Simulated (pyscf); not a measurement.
H₂N–W(F)(F)(F)(F)–F + hydrogen (H₂) → F–WH(F)(F)(F)–F + ammonia (NH₃), a four-centre exchange (singlet surface; N–W, H–H broken, H–W, H–N formed). Structures and frequencies: ωB97X-D3(BJ)/def2-SVP in PySCF. Energies in kJ/mol from the separated reactants.

Small-basis levels: PySCF, no dispersion term, spherical d functions. AM1 to PM7: differences of heats of formation from MOPAC, which are fitted to 298 K values and so differ in kind from electronic energies by zero-point and thermal terms. GFN2-xTB: tblite. Cost: rough CPU time at the saddle relative to B3LYP/6-31G*+LANL2DZ, from one job on a shared machine.

| level | barrier | reaction energy | cost |
|---|---|---|---|
| HF/6-31G*+LANL2DZ | 274.6 | +109.6 | 0.1 |
| MP2/6-31G*+LANL2DZ | 259.9 | +191.4 | 0.2 |
| SVWN5/6-31G*+LANL2DZ | 117.8 | +139.5 | 1 |
| PBE/6-31G*+LANL2DZ | 171.9 | +127.1 | 2 |
| B3LYP/LANL2DZ | ? | +159.6 | 0.8 |
| M06-2X/6-31G*+LANL2DZ | 194.6 | +127.3 | 3 |
| B3LYP/6-311+G**+LANL2DZ | 154.9 | +87.8 | 2 |
| PBE/def2-SVP | 120.9 | +106.7 | 2 |
| B3LYP/def2-SVP | 148.0 | +103.0 | 1 |
| GFN2-xTB | 9.7 | -21.4 | – |
| PM6 | 272.4 | +120.6 | – |
| PM7 | ? | +171.1 | – |
| ωB97M-D3(BJ)/def2-TZVP | ? | +99.3 | – |

Question: Fill in the missing entries.

Answer: 
- B3LYP/LANL2DZ, barrier: 189.6
- PM7, barrier: 175.0
- ωB97M-D3(BJ)/def2-TZVP, barrier: 159.4

Against the last row the barrier runs from -149.7 (GFN2-xTB) to +115.2 kJ/mol (HF/6-31G*+LANL2DZ). At SVWN5/6-31G*+LANL2DZ this geometry lies under one side, so the entry may be no barrier of that level: it is a single point on another level's saddle. ωB97M-D3(BJ)/def2-TZVP has limits of its own. On the product side the descent ends in an adduct with a N–W contact, 125.2 kJ/mol under the separated species and 177.3 kJ/mol under the saddle at ωB97X-D3(BJ)/def2-TZVP. What is counted as broken (N–W) persists as a longer contact in the product adduct; parting that adduct is a step of its own. At the saddle there is also a short H–W contact that neither side keeps. This is the saddle that the search found; another between the same sides may lie lower. In the def2 sets elements past Kr carry core potentials, without spin-orbit coupling.
